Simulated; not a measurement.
## Molecular dynamics of ClH$_{4}$NSi

input.yaml

```yaml
crystal:
  periodic: [false, false, false]
  atoms:
    - { symbol: Si, position_ang: [0.000573, 0.050487, 0.06256] }
    - { symbol: "N", position_ang: [0.07009, 0.179558, 1.764899] }
    - { symbol: H, position_ang: [-0.823254, 0.226343, 2.296917] }
    - { symbol: H, position_ang: [0.755562, -0.40953, 2.281064] }
    - { symbol: H, position_ang: [1.349534, 0.148606, -0.464561] }
    - { symbol: H, position_ang: [-0.914024, 1.05901, -0.440997] }
    - { symbol: Cl, position_ang: [-0.752581, -1.801174, -0.661581] }
basis:
  gaussian: { orbitals: STO-3G }
hamiltonian:
  xc: lda
md:
  timestep: 0.25
  n_steps: 150
  ensemble: nvt_langevin
  temperature: 3000.0
  initial_velocities: maxwell_boltzmann
  seed: 471538
  friction: 0.001
```

Run as:

```bash
$ dft run input.yaml --threads 1 --pin off --max-ram 2048MiB --backend cpu --events-out ev --progress --plain --runs-dir out
```

It starts from a relaxed structure.

Output, in part (one step line in 6, the closing report, with atoms numbered from 0):

```
md step     0: t =     0.00 fs  T =  2571.4 K  F+E_penalty+E_count = -21621.98602891 eV  E_kin = 2.326680 eV  (20 SCF iters)
md step     6: t =     1.50 fs  T =  2309.2 K  F+E_penalty+E_count = -21621.75443869 eV  E_kin = 2.089434 eV  (23 SCF iters)
md step    12: t =     3.00 fs  T =  1945.0 K  F+E_penalty+E_count = -21621.37818349 eV  E_kin = 1.759843 eV  (23 SCF iters)
md step    18: t =     4.50 fs  T =  1786.5 K  F+E_penalty+E_count = -21621.22424502 eV  E_kin = 1.616471 eV  (23 SCF iters)
md step    24: t =     6.00 fs  T =  1576.1 K  F+E_penalty+E_count = -21621.09275064 eV  E_kin = 1.426049 eV  (23 SCF iters)
md step    30: t =     7.50 fs  T =  1230.3 K  F+E_penalty+E_count = -21620.72197985 eV  E_kin = 1.113212 eV  (24 SCF iters)
md step    36: t =     9.00 fs  T =   947.8 K  F+E_penalty+E_count = -21620.57857322 eV  E_kin = 0.857567 eV  (21 SCF iters)
md step    42: t =    10.50 fs  T =   949.9 K  F+E_penalty+E_count = -21620.53253048 eV  E_kin = 0.859525 eV  (24 SCF iters)
md step    48: t =    12.00 fs  T =   912.6 K  F+E_penalty+E_count = -21620.50125905 eV  E_kin = 0.825718 eV  (19 SCF iters)
md step    54: t =    13.50 fs  T =  1151.6 K  F+E_penalty+E_count = -21620.71043206 eV  E_kin = 1.042006 eV  (24 SCF iters)
md step    60: t =    15.00 fs  T =  1393.0 K  F+E_penalty+E_count = -21620.94888358 eV  E_kin = 1.260416 eV  (24 SCF iters)
md step    66: t =    16.50 fs  T =  1355.5 K  F+E_penalty+E_count = -21620.92270086 eV  E_kin = 1.226517 eV  (24 SCF iters)
md step    72: t =    18.00 fs  T =  1432.6 K  F+E_penalty+E_count = -21620.99904183 eV  E_kin = 1.296210 eV  (23 SCF iters)
md step    78: t =    19.50 fs  T =  1465.8 K  F+E_penalty+E_count = -21621.05851378 eV  E_kin = 1.326259 eV  (24 SCF iters)
md step    84: t =    21.00 fs  T =  1260.0 K  F+E_penalty+E_count = -21620.91742706 eV  E_kin = 1.140100 eV  (25 SCF iters)
md step    90: t =    22.50 fs  T =  1316.5 K  F+E_penalty+E_count = -21620.92749364 eV  E_kin = 1.191216 eV  (24 SCF iters)
md step    96: t =    24.00 fs  T =  1492.9 K  F+E_penalty+E_count = -21621.12282545 eV  E_kin = 1.350799 eV  (24 SCF iters)
md step   102: t =    25.50 fs  T =  1628.1 K  F+E_penalty+E_count = -21621.16167060 eV  E_kin = 1.473115 eV  (23 SCF iters)
md step   108: t =    27.00 fs  T =  1666.2 K  F+E_penalty+E_count = -21621.26932813 eV  E_kin = 1.507589 eV  (23 SCF iters)
md step   114: t =    28.50 fs  T =  1839.5 K  F+E_penalty+E_count = -21621.43339352 eV  E_kin = 1.664447 eV  (24 SCF iters)
md step   120: t =    30.00 fs  T =  1662.5 K  F+E_penalty+E_count = -21621.22224414 eV  E_kin = 1.504250 eV  (24 SCF iters)
md step   126: t =    31.50 fs  T =  1487.0 K  F+E_penalty+E_count = -21621.07745936 eV  E_kin = 1.345460 eV  (19 SCF iters)
md step   132: t =    33.00 fs  T =  1686.4 K  F+E_penalty+E_count = -21621.23033017 eV  E_kin = 1.525931 eV  (24 SCF iters)
md step   138: t =    34.50 fs  T =  1473.9 K  F+E_penalty+E_count = -21621.13842740 eV  E_kin = 1.333608 eV  (24 SCF iters)
md step   144: t =    36.00 fs  T =  1178.1 K  F+E_penalty+E_count = -21620.85801015 eV  E_kin = 1.065957 eV  (24 SCF iters)
md step   150: t =    37.50 fs  T =  1025.7 K  F+E_penalty+E_count = -21620.69425052 eV  E_kin = 0.928068 eV  (22 SCF iters)
Total energy: -21620.69426958 eV, -794.5458593741 hartree
Atom 0 at     0.111895     0.047306    -0.082149 Å, force     0.150341    -4.303287     0.957432 eV/Å
Atom 1 at    -0.037232     0.360679     1.621309 Å, force    -1.091985     0.207522    -0.885157 eV/Å
Atom 2 at    -0.030691     1.364358     1.752856 Å, force    -0.243273     1.682684     1.268615 eV/Å
Atom 3 at     0.680014    -0.107663     2.221969 Å, force     0.018968     0.170392    -0.413358 eV/Å
Atom 4 at     1.372065    -0.562452     0.033294 Å, force     1.542819    -0.397535    -0.934273 eV/Å
Atom 5 at     0.026538     0.817839    -1.289141 Å, force    -0.604319     0.922459     0.043426 eV/Å
Atom 6 at    -0.915591    -1.917144    -0.397577 Å, force     0.227448     1.717765    -0.036686 eV/Å
Dipole moment:     0.474174     0.930900     0.149096 e Å
```

All steps were run. The mean temperature of the second half is 50 % below the set value. A run of 0.037 ps of so small a system gives no equilibrium averages. Limits of this set-up: minimal basis.

The same pairs are bonded in the first frame and the last. Pairs count as bonded within 1.25 times the sum of covalent radii (0.12 Å more for H–H).

Last frame:

```xyz
7
Properties=species:S:1:pos:R:3
Si 0.112 0.047 -0.082
N -0.037 0.361 1.621
H -0.031 1.364 1.753
H 0.680 -0.108 2.222
H 1.372 -0.562 0.033
H 0.026 0.818 -1.289
Cl -0.916 -1.917 -0.398
```

Run time: 110 s on 1 thread of Arm Neoverse V1 (shared host), peak memory 0.075 GiB.
